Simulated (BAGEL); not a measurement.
**RI-MP2/6-31G(d) (density fitting with cc-pvqz-jkfit, spherical functions) run of C6H8 (1,3-Cyclohexadiene)**

Aim: the energy change on altering one bond length of C6H8 (1,3-Cyclohexadiene) at RI-MP2/6-31G* (density fitting with cc-pvqz-jkfit, spherical functions), from 2 runs. 

The results are computed with BAGEL 1.2.2.

3 further runs of the same task are left out: 3 set aside as unsound or not needed. Runs told in other sessions of the task aren't counted.

## 1. The system as given

C6H8: 14 atoms, total charge 0, spin state singlet. As SMILES, `C1=CCCC=C1`. Geometry: relaxed at PBE0-D4/def2-TZVP.

Bond lengths: C1–C2 1.335 Å, C2–C3 1.499 Å, C3–C4 1.524 Å, C4–C5 1.499 Å, C1–C6 1.457 Å, C5–C6 1.335 Å, C1–H7 1.085 Å, C2–H8 1.085 Å, C3–H9 1.093 Å, C3–H10 1.101 Å, C4–H11 1.093 Å, C4–H12 1.101 Å, C5–H13 1.085 Å, C6–H14 1.085 Å. Some angles: C1–C2–C3 120.2°, C2–C1–C6 120.5°, C2–C3–C4 111.5°, C3–C4–C5 111.5°, C4–C5–C6 120.2°, C1–C6–C5 120.5°, C1–C2–H8 120.7°, C3–C2–H8 119.1°, C2–C1–H7 120.6°, C6–C1–H7 118.9°.

## 2. The energy at RI-MP2/6-31G(d) (density fitting with cc-pvqz-jkfit, spherical functions)

mp2.json reads:

```json
{ "bagel": [

{
  "title": "molecule",
  "basis": "6-31gs.json",
  "df_basis": "cc-pvqz-jkfit",
  "angstrom": true,
  "geometry": [
    { "atom": "C", "xyz": [      -0.368800,      -1.509750,       0.053650 ] },
    { "atom": "C", "xyz": [       0.417410,      -0.957880,       0.981200 ] },
    { "atom": "C", "xyz": [       0.929420,       0.439410,       0.800870 ] },
    { "atom": "C", "xyz": [      -0.059100,       1.301560,       0.025840 ] },
    { "atom": "C", "xyz": [      -0.609540,       0.573900,      -1.163530 ] },
    { "atom": "C", "xyz": [      -0.762120,      -0.752170,      -1.127710 ] },
    { "atom": "H", "xyz": [      -0.705760,      -2.535870,       0.154260 ] },
    { "atom": "H", "xyz": [       0.744910,      -1.532050,       1.841590 ] },
    { "atom": "H", "xyz": [       1.155780,       0.899310,       1.765970 ] },
    { "atom": "H", "xyz": [       1.883990,       0.389860,       0.254650 ] },
    { "atom": "H", "xyz": [       0.413370,       2.239770,      -0.275330 ] },
    { "atom": "H", "xyz": [      -0.899610,       1.579070,       0.680470 ] },
    { "atom": "H", "xyz": [      -0.938120,       1.145490,      -2.025230 ] },
    { "atom": "H", "xyz": [      -1.201810,      -1.280690,      -1.966710 ] }
  ]
},

{
  "title": "hf"
},

{
  "title": "mp2",
  "ncore": 6
}

]}
```

The basis set 6-31G* is read from a file made from the Basis Set Exchange's data (not shown).

Command:

```bash
BAGEL_NUM_THREADS=1 BAGEL mp2.json > mp2.out
```

The program printed:

```text
* using 1 threads per process

  ===============================================================
  ===============================================================

  *** Geometry ***

  { "atom" : "C", "xyz" : [     -0.696931,     -2.853014,      0.101384 ] },
  { "atom" : "C", "xyz" : [      0.788791,     -1.810131,      1.854199 ] },
  { "atom" : "C", "xyz" : [      1.756349,      0.830365,      1.513425 ] },
  { "atom" : "C", "xyz" : [     -0.111683,      2.459592,      0.048831 ] },
  { "atom" : "C", "xyz" : [     -1.151864,      1.084514,     -2.198753 ] },
  { "atom" : "C", "xyz" : [     -1.440198,     -1.421395,     -2.131063 ] },
  { "atom" : "H", "xyz" : [     -1.333693,     -4.792100,      0.291509 ] },
  { "atom" : "H", "xyz" : [      1.407676,     -2.895155,      3.480101 ] },
  { "atom" : "H", "xyz" : [      2.184108,      1.699450,      3.337200 ] },
  { "atom" : "H", "xyz" : [      3.560225,      0.736729,      0.481219 ] },
  { "atom" : "H", "xyz" : [      0.781156,      4.232552,     -0.520298 ] },
  { "atom" : "H", "xyz" : [     -1.700017,      2.984010,      1.285902 ] },
  { "atom" : "H", "xyz" : [     -1.772790,      2.164662,     -3.827130 ] },
  { "atom" : "H", "xyz" : [     -2.271092,     -2.420153,     -3.716543 ] },

  Number of auxiliary basis functions:     1044

  Since a DF basis is specified, we compute 2- and 3-index integrals:
    o Being stored without compression. Storage requirement is 0.084 GB

  Number of basis functions:      100
  Number of electrons      :       44

    * METHOD: MOLECULE                             1.56

  *** RHF ***

  === Nuclear Repulsion ===
   220.2384355507

      * DIIS with orbital gradients will be used.

  === RHF iteration (6-31gs.json) ===
      0       -231.68090710          0.01362344           0.26
      1       -231.81125370          0.00507157           0.25
      2       -231.82787522          0.00171510           0.26
      3       -231.82987656          0.00017244           0.26
      4       -231.82990950          0.00005239           0.27
      5       -231.82991317          0.00002037           0.27
      6       -231.82991369          0.00000649           0.26
      7       -231.82991375          0.00000250           0.25
      8       -231.82991376          0.00000081           0.25
      9       -231.82991376          0.00000031           0.26
     10       -231.82991376          0.00000012           0.25
     11       -231.82991376          0.00000004           0.25
     12       -231.82991376          0.00000002           0.25
     13       -231.82991376          0.00000001           0.25
    * SCF iteration converged.

    * Permanent dipole moment:
           (   -0.054648,    -0.108870,    -0.051636) a.u.

    * METHOD: HF                                   4.12

  *** RHF ***

  === Nuclear Repulsion ===
   220.2384355507

      * DIIS with orbital gradients will be used.

  === RHF iteration (6-31gs.json) ===
      0       -231.82991376          0.00000000           0.25
    * SCF iteration converged.

    * Permanent dipole moment:
           (   -0.054648,    -0.108871,    -0.051637) a.u.

  === DF-MP2 calculation ===

    * freezing 6 orbitals
    * 3-index integral transformation done
    * assembly done

      MP2 correlation energy:   -0.7544685632      0.21

      MP2 total energy:       -232.5843823210

    * METHOD: MP2                                  0.76

  ===============================================================
```

Wall time 6.6 s (1 thread of Arm Neoverse V1, shared host); peak memory 0.28 GiB.

## 3. The distorted shape

job.json reads:

```json
{ "bagel" : [

{
  "title" : "molecule",
  "basis" : "6-31gs.json",
  "df_basis" : "cc-pvqz-jkfit",
  "angstrom" : true,
  "geometry" : [
    { "atom" : "C", "xyz" : [      -0.549888,      -1.877669,      -0.718429 ] },
    { "atom" : "C", "xyz" : [       0.236322,      -1.325799,       0.209121 ] },
    { "atom" : "C", "xyz" : [       0.748332,       0.071491,       0.028791 ] },
    { "atom" : "C", "xyz" : [      -0.240188,       0.933641,      -0.746239 ] },
    { "atom" : "C", "xyz" : [      -0.790628,       0.205981,      -1.935609 ] },
    { "atom" : "C", "xyz" : [      -0.943208,      -1.120089,      -1.899789 ] },
    { "atom" : "H", "xyz" : [      -0.886848,      -2.903789,      -0.617819 ] },
    { "atom" : "H", "xyz" : [       0.563822,      -1.899969,       1.069511 ] },
    { "atom" : "H", "xyz" : [       1.155780,       0.899310,       1.765970 ] },
    { "atom" : "H", "xyz" : [       1.702902,       0.021941,      -0.517429 ] },
    { "atom" : "H", "xyz" : [       0.232282,       1.871851,      -1.047409 ] },
    { "atom" : "H", "xyz" : [      -1.080698,       1.211151,      -0.091609 ] },
    { "atom" : "H", "xyz" : [      -1.119208,       0.777571,      -2.797309 ] },
    { "atom" : "H", "xyz" : [      -1.382898,      -1.648609,      -2.738789 ] }
  ]
},

{
  "title" : "hf"
},

{
  "title" : "mp2",
  "ncore" : 6
}

]}
```

The basis set 6-31G* is read from a file made from the Basis Set Exchange's data (not shown).

Command:

```bash
BAGEL_NUM_THREADS=1 BAGEL job.json > job.out
```

The program printed:

```text
* using 1 threads per process

  ===============================================================
  ===============================================================

  *** Geometry ***

  { "atom" : "C", "xyz" : [     -1.039138,     -3.548280,     -1.357634 ] },
  { "atom" : "C", "xyz" : [      0.446584,     -2.505397,      0.395181 ] },
  { "atom" : "C", "xyz" : [      1.414143,      0.135098,      0.054407 ] },
  { "atom" : "C", "xyz" : [     -0.453890,      1.764326,     -1.410187 ] },
  { "atom" : "C", "xyz" : [     -1.494070,      0.389248,     -3.657771 ] },
  { "atom" : "C", "xyz" : [     -1.782405,     -2.116661,     -3.590081 ] },
  { "atom" : "H", "xyz" : [     -1.675900,     -5.487366,     -1.167509 ] },
  { "atom" : "H", "xyz" : [      1.065469,     -3.590421,      2.021083 ] },
  { "atom" : "H", "xyz" : [      2.184108,      1.699450,      3.337200 ] },
  { "atom" : "H", "xyz" : [      3.218018,      0.041462,     -0.977799 ] },
  { "atom" : "H", "xyz" : [      0.438949,      3.537286,     -1.979316 ] },
  { "atom" : "H", "xyz" : [     -2.042223,      2.288744,     -0.173116 ] },
  { "atom" : "H", "xyz" : [     -2.114997,      1.469396,     -5.286148 ] },
  { "atom" : "H", "xyz" : [     -2.613298,     -3.115419,     -5.175561 ] },

  Number of auxiliary basis functions:     1044

  Since a DF basis is specified, we compute 2- and 3-index integrals:
    o Being stored without compression. Storage requirement is 0.084 GB

  Number of basis functions:      100
  Number of electrons      :       44

    * METHOD: MOLECULE                             1.57

  *** RHF ***

  === Nuclear Repulsion ===
   217.4553143202

      * DIIS with orbital gradients will be used.

  === RHF iteration (6-31gs.json) ===
      0       -231.52592745          0.01373916           0.26
      1       -231.66228341          0.00603575           0.26
      2       -231.68629397          0.00204304           0.26
      3       -231.68957191          0.00036806           0.26
      4       -231.68969453          0.00012853           0.27
      5       -231.68971807          0.00004122           0.25
      6       -231.68972041          0.00001812           0.25
      7       -231.68972081          0.00000366           0.25
      8       -231.68972084          0.00000152           0.26
      9       -231.68972084          0.00000061           0.25
     10       -231.68972084          0.00000026           0.26
     11       -231.68972084          0.00000013           0.25
     12       -231.68972084          0.00000005           0.25
     13       -231.68972084          0.00000002           0.25
     14       -231.68972084          0.00000001           0.26
    * SCF iteration converged.

    * Permanent dipole moment:
           (    0.212702,     0.219309,     0.591902) a.u.

    * METHOD: HF                                   4.36

  *** RHF ***

  === Nuclear Repulsion ===
   217.4553143202

      * DIIS with orbital gradients will be used.

  === RHF iteration (6-31gs.json) ===
      0       -231.68972084          0.00000001           0.26
    * SCF iteration converged.

    * Permanent dipole moment:
           (    0.212701,     0.219308,     0.591901) a.u.

  === DF-MP2 calculation ===

    * freezing 6 orbitals
    * 3-index integral transformation done
    * assembly done

      MP2 correlation energy:   -0.7688699887      0.21

      MP2 total energy:       -232.4585908288

    * METHOD: MP2                                  0.78

  ===============================================================
```

It took 6.9 s on 1 thread of Arm Neoverse V1, shared host; peak memory 0.28 GiB.

## 4. Results

At RI-MP2/6-31G* (density fitting with cc-pvqz-jkfit, spherical functions), 6 core orbitals frozen:

```
                                                         quantity          value
                                        first shape: total energy  -232.58438 Eh
         first shape: correlation energy (6 core orbitals frozen)     -754.5 mEh
                                    distorted shape: total energy  -232.45859 Eh
     distorted shape: correlation energy (6 core orbitals frozen)     -768.9 mEh
energy change with the C3–H9 bond stretched from 1.093 to 1.967 Å       3.423 eV
```

In words: One bond (distorted shape) is far stretched, which a spin-restricted single reference describes badly; perturbation theory on it can break down and give far too much correlation. With the C3–H9 bond stretched from 1.093 to 1.967 Å the energy rises by 3.42 eV (330 kJ/mol). The first shape isn't relaxed at this level, so the change isn't measured from a minimum. A restricted reference can't describe the breaking bond well at this length.
